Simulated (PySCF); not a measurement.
## Ionisation of 3,3-dimethylcyclopropene

Molecule: 3,3-dimethylcyclopropene, `CC1(C)C=C1` (C5H8). Optimised structure (Å), atoms numbered from 1:
```
C    -0.2369    1.4348    0.0963
C    -0.0901   -0.0719   -0.0159
C     1.3526   -0.5373    0.0624
C    -1.1932   -0.9696    0.4744
C    -1.0882   -0.8628   -0.8166
H     0.1697    1.8029    1.0535
H    -1.2920    1.7386    0.0343
H     0.3149    1.9480   -0.7095
H     1.4236   -1.6318   -0.0170
H     1.9564   -0.0956   -0.7484
H     1.8168   -0.2324    1.0156
H    -1.6969   -1.3891    1.3424
H    -1.4400   -1.1294   -1.8107
```

Level of theory: ωB97X-D3(BJ)/ma-def2-TZVP single points in PySCF, grid level 2; every species was optimised with PBE0-D3(BJ)/def2-SVP. The prefix ma- adds one diffuse s and one diffuse p function on all atoms but H. Zero-point and thermal terms (298.15 K, 1 bar) come from unscaled PBE0-D3(BJ)/def2-SVP harmonic frequencies, with soft modes damped to free rotors in the entropy.

Frontier levels of the parent: HOMO -9.57 eV, LUMO 1.15 eV.

Oxidation to the radical cation:
* Vertical ionisation energy (electronic): 9.41 eV
* Adiabatic ionisation energy (with zero-point energy): 8.85 eV
* Adiabatic, electronic part: 8.96 eV
* Vertical gap at the product's structure: 8.22 eV
* Inner reorganisation energy (four-point): 1189 meV
* Relaxation of product / of parent: 451 / 738 meV
* ⟨S²⟩ of the product: 0.756
* Largest spin populations: C2 0.29, C4 0.26, C5 0.26
* Largest changes of atomic charge: C4 0.18, C5 0.18, C2 0.10, H (on C5) 0.09
* Distances that move most (Å): C2–C5 1.504 → 1.538; C2–C4 1.504 → 1.539; C1–C2 1.518 → 1.508; C2–C3 1.518 → 1.508
* Potential in DMSO: 6.41 V absolute, 1.87 V against Fc+/Fc computed at 4.53 V (solvation -7 → -239 kJ/mol)

Solvents are IEF-PCM continua (electrostatics only, gas-phase structures); absolute potentials refer to an electron at rest in vacuum. Fc+/Fc in DMSO, 4.53 V, is ωB97X-D3(BJ)/ma-def2-TZVP on PBE0-D3(BJ)/def2-SVP structures with GFN2-xTB thermal terms. Benchmark calculations put it near 5.0 V in acetonitrile and DMSO, so it is about 0.5 V low, and the value against it can read up to that much too high.

Measured values (NIST Chemistry WebBook, evaluated or the median of agreeing entries): vertical ionisation energy 9.42 eV (computed 9.41, difference -0.01); adiabatic ionisation energy 8.80 eV (computed 8.85, difference 0.05).

Hardware: 1 thread of Arm Neoverse V1, shared with other jobs. Command: `OMP_NUM_THREADS=1 python redox_run.py task.json out`. Structures, frequencies and single points: 12 min.

Differences come from unrounded values, so a last digit can differ from that of the printed terms.
